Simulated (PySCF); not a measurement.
# CO2 (carbon dioxide): M06-2X/ma-def2-SVP

We compute a geometry optimisation of CO2 (carbon dioxide). 

The calculation is run with PySCF 2.14.0.

3 further runs of the same task are left out: 3 set aside as unsound or not needed.

**1. The structure to begin with**

The species is CO2 (3 atoms), meant as a singlet with charge 0. SMILES: `O=C=O`. Geometry: relaxed at PBE0-D4/def2-TZVP. The run starts from this shape.

Bond lengths: O1–C2 1.157 Å, C2–O3 1.157 Å. Angles: O1–C2–O3 180.0°.

**2. A structure relaxation at M06-2X/ma-def2-SVP**

Contents of calc.py:

```python
# O=C=O
from pyscf import gto, dft
from pyscf.geomopt.geometric_solver import kernel as optimise

mol = gto.M(
    atom='''
O    0.371620  -1.091900   0.088230
C    0.000120   0.000050   0.000070
O   -0.371750   1.091850  -0.088290
''',
    spin=0,
    max_memory=1860,
    basis='ma-def2-svp',
    verbose=3,
)

calc0 = dft.RKS(mol, xc='m06-2x')
calc0.conv_tol = 1e-10
calc0.grids.level = 4
converged, mol_eq = optimise(calc0, maxsteps=60, convergence_set='GAU_TIGHT')
print('converged:', converged)
print(mol_eq.tostring())

calc0.reset(mol_eq)
mol = mol_eq
calc0.kernel()
if not calc0.converged:
    calc0 = calc0.newton().run(calc0.mo_coeff, calc0.mo_occ)
e_tot = calc0.e_tot
print('E = %.10f Eh' % e_tot)
```

On the command line:

```console
OMP_NUM_THREADS=1 python calc.py
```

The log of the run:

```text
convergence_set           GAU_TIGHT
maxiter                   60
----------------------------------------------------------
Custom engine selected.
Bonds will be generated from interatomic distances less than 1.20 times sum of covalent radii
9 internal coordinates being used (instead of 9 Cartesians)
Internal coordinate system (atoms numbered from 1):
Distance 1-2
Distance 2-3
LinearAngleX 1-2-3
LinearAngleY 1-2-3
Translation-X 1-3
Translation-Y 1-3
Translation-Z 1-3
Rotation-A 1-3
Rotation-B 1-3
Rotation-C 1-3
> ===== Optimization Info: ====
> Job type: Energy minimization
> Maximum number of optimization cycles: 60
> Initial / maximum trust radius (Angstrom): 0.100 / 0.300
> Convergence Criteria:
> Will converge when all 5 criteria are reached:
>  |Delta-E| < 1.00e-06
>  RMS-Grad  < 1.00e-05
>  Max-Grad  < 1.50e-05
>  RMS-Disp  < 4.00e-05
>  Max-Disp  < 6.00e-05
> === End Optimization Info ===

Geometry optimization cycle 1
Cartesian coordinates (Angstrom)
 Atom        New coordinates             dX        dY        dZ
   O   0.371620  -1.091900   0.088230    0.000000  0.000000  0.000000
   C   0.000120   0.000050   0.000070    0.000000  0.000000  0.000000
   O  -0.371750   1.091850  -0.088290    0.000000  0.000000  0.000000

WARN: Mole.unit (angstrom) is changed to Bohr

converged SCF energy = -188.378596538696
[... 7 lines left out ...]
Step    0 : Gradient = 1.680e-03/2.064e-03 (rms/max) Energy = -188.3785965387
[... 25 lines left out ...]
converged SCF energy = -188.378599991699
[... 33 lines left out ...]
converged SCF energy = -188.378600200841
[... 33 lines left out ...]
converged SCF energy = -188.378600581321
[... 33 lines left out ...]
converged SCF energy = -188.378600832901
[... 33 lines left out ...]
converged SCF energy = -188.378601026079
[... 33 lines left out ...]
converged SCF energy = -188.37860163634
[... 33 lines left out ...]
converged SCF energy = -188.378601604794
[... 18 lines left out ...]
converged SCF energy = -188.378601650227
[... 10 lines left out ...]
Geometry optimization cycle 17
Cartesian coordinates (Angstrom)
 Atom        New coordinates             dX        dY        dZ
   O   0.315411  -1.106509   0.110507    0.000021  0.000015  0.000033
   C  -0.000028   0.000012   0.000007   -0.000007 -0.000004 -0.000004
   O  -0.315464   1.106533  -0.110490   -0.000013 -0.000012 -0.000028
converged SCF energy = -188.37860164925
--------------- RKS_Scanner gradients ---------------
         x                y                z
0 O     0.0000001865     0.0000012157     0.0000002769
1 C    -0.0000009322     0.0000013008    -0.0000004186
2 O     0.0000007482    -0.0000025157     0.0000001431
----------------------------------------------
cycle 17: E = -188.378601649  dE = 9.77025e-10  norm(grad) = 3.35186e-06
Step   16 : Displace = 6.528e-06/6.807e-06 (rms/max) Trust = 4.578e-05 (+) Grad = 1.915e-06/2.644e-06 (rms/max) E (change) = -188.3786016493 (+9.770e-10) Quality = -5.594
Hessian Eigenvalues: 2.66161e-04 1.33320e-03 4.99983e-02 ... 2.50000e-01 1.24264e+00 1.37776e+00
Converged! =D

converged: True
O           0.31541061       -1.10650942        0.11050660
C          -0.00002822        0.00001152        0.00000734
O          -0.31546360        1.10653308       -0.11049012
converged SCF energy = -188.378601649234
E = -188.3786016492 Eh
```

Run time: 95 s. Hardware: 1 thread of Arm Neoverse V1, shared host; peak memory 0.56 GiB.

The path in brief:

```csv
step,energy from the first frame kept (eV),largest force (eV/Å)
0,0.0000,0.1061
1,-0.0001,0.0046
2,-0.0001,0.0008
3,-0.0001,0.0075
4,-0.0001,0.0175
5,-0.0001,0.0283
6,-0.0001,0.0256
7,-0.0001,0.0093
8,-0.0001,0.0005
9,-0.0001,0.0013
10,-0.0001,0.0077
11,-0.0001,0.0124
12,-0.0001,0.0144
13,-0.0001,0.0090
14,-0.0001,0.0027
15,-0.0001,0.0007
16,-0.0001,0.0001
```

After the run. Bond lengths: O1–C2 1.156 Å, C2–O3 1.156 Å. Angles: O1–C2–O3 180.0°.

**3. Outcome**

Level: M06-2X/ma-def2-SVP.

| quantity | value |
| --- | --- |
| total energy at the end | -188.37860 Eh |
| dipole moment | 0.00 D |
| HOMO energy | -12.38 eV |
| LUMO energy | -0.02 eV |
| HOMO–LUMO gap | 12.36 eV |

What this shows: At the final geometry: Bond lengths: O1–C2 1.156 Å, C2–O3 1.156 Å. Angles: O1–C2–O3 180.0°. The optimisation took 16 steps and changed the energy by -0.000 eV. Mulliken charges run from -0.25 on O1 to +0.50 on C2.
